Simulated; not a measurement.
Input file for the program: R-CCSD(T)/cc-pVDZ on FHO (SMILES OF), a point of a bond scan (R = 1.429 Å).

Input:
```yaml
crystal:
  periodic: [false, false, false]
  atoms:
    - {symbol: O, position_ang: [-0.59212445, 0.38933346, 0.00000000]}
    - {symbol: F, position_ang: [0.65807136, -0.30371634, 0.00000000]}
    - {symbol: H, position_ang: [-1.18564668, -0.38122069, 0.00000000]}
basis:
  gaussian:
    orbitals: cc-pVDZ
    pivot_positions_ang: [[-0.59212445, 0.38933346, 0.00000000], [0.65807136, -0.30371634, 0.00000000], [-1.18564668, -0.38122069, 0.00000000]]
magnetization: {spin_polarized: false}
correlation: {method: ccsd_t, electrons: outside_noble_gas}
scf: {lower_state_search: off}
output: {orbitals: {seedname: ./end}}
```

Q: What total energy does the run end on?

A: -175.1518 hartree (reference determinant -174.7450, T1 diagnostic 0.011).
